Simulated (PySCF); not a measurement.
## Static response to an electric field

Compound: C4H9PS.
Numbering: `[CH3:1][CH2:2][C@@H:3]1[CH2:4][P@@H:5]1=[S:6]` (hydrogens: H7, H8, H9 on C1; H10, H11 on C2; H12 on C3; H13, H14 on C4; H15 on P5)

Geometry (GFN2-xTB, Å), atoms numbered from 1 in this order:
```xyz
15
C4H9PS angstrom
C      1.7856    0.7454   -0.6154
C      0.5459   -0.0839   -0.9261
C     -0.0752   -0.6176    0.3405
C     -1.5442   -1.0887    0.3031
P     -1.2635    0.4684    1.2064
S     -1.8848    2.2109    0.6400
H      2.5316    0.1476   -0.0958
H      1.5132    1.5879    0.0184
H      2.2268    1.1296   -1.5310
H      0.8040   -0.9163   -1.5870
H     -0.1863    0.5442   -1.4421
H      0.5923   -1.2237    0.9442
H     -1.7869   -2.0010    0.8305
H     -2.0418   -0.9984   -0.6556
H     -1.2209    0.1037    2.5479
```

Level: CAM-B3LYP/def2-SVPD (PySCF), static field, nuclei fixed, core orbitals frozen in the response. The polarisability tensor in these axes (au):

```
x    91.44  -9.19  -7.19
y    -9.19 105.05   2.62
z    -7.19   2.62  83.00
```

Problem. Diagonalise the tensor; give its mean and Δα, where Δα² is half the sum of the squared differences of the eigenvalues.

Solution. Principal values 78.63, 90.01 and 110.84 au; mean 93.16 au = 13.81 Å³ = 15.36 × 10⁻⁴⁰ C²·m²/J; Δα = 28.29 au (30 % of the mean).

Problem. What is the dipole moment, and where does it point?

Solution. (1.67, -3.90, 0.39) D, 4.26 D in size, pointing from the negative to the positive side. Measured along this direction, the outermost atoms are S6 at the negative end and H12 at the positive end.

Problem. Along which axes do the principal values lie, and how far do the nuclei extend along each?

Solution. Largest value along (-0.48, 0.85, 0.20), where the nuclei span 4.41 Å; middle along (0.69, 0.51, -0.52), 5.58 Å; least along (0.54, 0.11, 0.83), 3.23 Å. The strongest response doesn't lie along the longest of the three spans.

Problem. How large is μ²/3kT at 298 K beside α?

Solution. In Gaussian units μ²/3kT = 147.10 Å³ against 13.81 Å³, a ratio of 10.66; the Debye molar polarisation (4π/3)N_A(α + μ²/3kT) is 405.9 cm³/mol, leaving out the vibrational part.

Problem. Rayleigh depolarisation ratio (linearly polarised light, static tensor)?

Solution. ρ = 3Δα²/(45ᾱ² + 4Δα²) = 2401.3/(390567 + 3201.7) = 0.0061.

One conformer (not necessarily the lowest) at the GFN2-xTB geometry, without solvent, vibrations or thermal averaging.

These values come from a run that also computed excited states. Hardware: Arm Neoverse V2, one thread, shared host with 32 logical CPUs at a one-minute load of 25. Cost: 37 s, 0.92 GiB resident at most.
